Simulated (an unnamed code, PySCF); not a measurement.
Reaction (SMILES): CO (CH4O) [methanol] -> C[O] + H atom (the H-O bond at the site shown breaks; other sites are not compared here)
Structures are relaxed separately at B3LYP-D3(BJ)/def2-TZVP in the unnamed code.
Geometry of the first species:
```xyz
6

C     -0.0525     0.6636    -0.0008
O     -0.0399    -0.7570     0.0018
H     -1.0978     0.9691     0.0075
H      0.8740    -1.0577    -0.0054
H      0.4365     1.0833     0.8854
H      0.4213     1.0799    -0.8968
```
Charge 0, spin multiplicity 1.

Property: bond dissociation energy (enthalpy at 298 K, with B3LYP-D3(BJ) rigid-rotor harmonic-oscillator terms from PySCF), in kcal/mol. Correlated levels leave the core frozen unless marked. Open shells are spin-unrestricted. Spin-orbit coupling is left out. Non-relativistic. Basis-set limits of correlation are two-point, X^-3; Hartree-Fock from the larger set. The bracket is a focal-point correction in the basis named.

From measured enthalpies of formation at 298 K: 104.2 kcal/mol (CO (CH4O) -48.0, ATcT 1.112; C[O] 4.1, G2/97 table; H atom 52.1, ATcT 1.112). It holds spin-orbit effects, which the calculations lack, and core correlation, which the frozen-core levels lack. This is an older compilation, not checked against later work.

```csv
level,program,bond dissociation energy (kcal/mol),error against measurement
HF/def2-SVPD,unnamed code,70.8,-33.4
HF/def2-TZVPP,unnamed code,69.7,-34.5
revPBE-D3(BJ)/def2-TZVPD,unnamed code + dftd3,96.4,-7.8
BP86-D3(BJ)/def2-TZVPD,PySCF + dftd3,101.2,-3.0
r2SCAN/def2-TZVPD,unnamed code,97.1,-7.1
r2SCAN-D3(BJ)/def2-TZVPD,unnamed code + dftd3,97.1,-7.1
PBE0-D4/def2-TZVP,unnamed code + dftd4,97.5,-6.7
BHLYP-D4/def2-TZVPD,unnamed code + dftd4,96.6,-7.6
TPSSh-D3(BJ)/def2-TZVPD,PySCF + dftd3,98.4,-5.8
CAM-B3LYP-D4/def2-TZVPD,unnamed code + dftd4,100.5,-3.7
LC-wPBE-D4/def2-TZVPD,unnamed code + dftd4,99.6,-4.6
B2GP-PLYP-D3(BJ)/def2-TZVPD,unnamed code + dftd3,101.2,-3.0
B2GP-PLYP/def2-TZVPD,unnamed code,101.1,-3.1
MP2/aug-cc-pVDZ,unnamed code,104.2,0.0
"RI-MP2/CBS(def2-TZVPP,def2-QZVPP)",unnamed code,110.7,6.5
CCSD/6-31G*,unnamed code,89.2,-15.0
CCSD/def2-SVPD,unnamed code,100.1,-4.1
CCSD/aug-cc-pVTZ,unnamed code,102.0,-2.2
CCSD(T)/STO-3G,unnamed code,87.6,-16.6
CCSD(T)/def2-TZVPPD,unnamed code,103.2,-1.0
"RI-MP2/CBS(aug-cc-pVTZ,aug-cc-pVQZ)+[CCSD(T)-MP2]/aug-cc-pVTZ",unnamed code,105.6,1.4
```
